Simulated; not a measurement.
Relaxed structures of C₄H₃N, singlet (PBE0-D4/def2-TZVP; forces vanish, vibrations not checked; lower isomers may exist, and structures with a doubtful reference or unclear bonds are left out; Å). Basis: def2-TZVPP; cores frozen in the correlated methods.

(1) Rank them by CCSD(T) energy, lowest first, and give each one's height above the lowest. Links in brackets join atoms within 1.22 times the sum of their covalent radii (1.1 for two metals). (Judge from chemistry; the value comes from the calculation.)
A.
C₄H₃N ([CH][N][C]1[CH][CH]1)
```
8
angstrom
C 1.3341 1.5499 1.3086
C 0.0217 -0.0959 -0.0069
N 0.5958 0.8124 0.6126
C -0.2158 -0.8842 -1.1818
C -0.9652 -1.1303 -0.1267
H 0.9581 2.5919 1.2850
H 0.0290 -1.1285 -2.2034
H -1.7578 -1.7153 0.3124
```
B.
C₄H₃N ([CH2][C][N]1[C][CH]1)
```
8
angstrom
C 1.0402 1.8618 1.1319
C 0.4763 0.8837 0.4813
N -0.0649 -0.0325 -0.1035
C -0.2804 -0.8729 -1.1720
C -1.1175 -1.2256 -0.2062
H 1.9168 1.6859 1.7442
H 0.1633 -0.9517 -2.1507
H 0.6425 2.8681 1.0713
```
C.
C₄H₃N (N=C=C1C=C1)
```
8
angstrom
C 0.0336 -0.1210 -0.0040
C 0.6156 0.8332 0.6317
N 1.3042 1.6130 1.3020
C -0.2373 -0.9189 -1.1928
C -0.9751 -1.1619 -0.1532
H 0.9560 2.5740 1.2790
H 0.0390 -1.1239 -2.2129
H -1.7629 -1.7176 0.3258
```
D.
C₄H₃N (C#CN1C=C1)
```
8
angstrom
C 0.9536 1.5717 1.0438
C 0.1999 0.9318 0.3595
N -0.7061 0.2989 -0.4313
C -0.1721 -0.9253 -1.1297
C -0.8931 -1.1626 -0.1138
H 1.6157 2.1440 1.6472
H 0.4297 -1.1235 -1.9966
H -1.4276 -1.7349 0.6208
```
E.
C₄H₃N ([CH][C][C][CH][NH])
```
8
angstrom
C 0.6135 2.2642 1.4077
C 0.3614 1.1620 0.7593
N -0.2865 -1.2913 -1.7877
C -0.0375 0.1972 0.0630
C -0.4714 -0.9632 -0.5676
H 1.5325 2.4133 1.9719
H -0.7194 -2.1932 -1.9681
H -1.0227 -1.5792 0.1648
```

T1 diagnostic: at most 0.024. The restricted Hartree–Fock reference is unstable towards an unrestricted one at one or more of these structures.

## Answers

(1) By the calculation: C (0.00 kcal/mol), E (26.21 kcal/mol), A (27.58 kcal/mol), D (29.06 kcal/mol), B (32.38 kcal/mol). Heights count from the lowest.

For scale, one of the runs: CCSD(T)/def2-TZVPP, 197 basis functions, launched by `dft run in.yaml --threads 2 --pin off --events-out ev --progress --plain --max-ram 4352MiB`. The run took 97 s on 2 CPU threads of an Intel Xeon Platinum 8259CL (shared host), with 2.5 GiB of host memory at its peak.
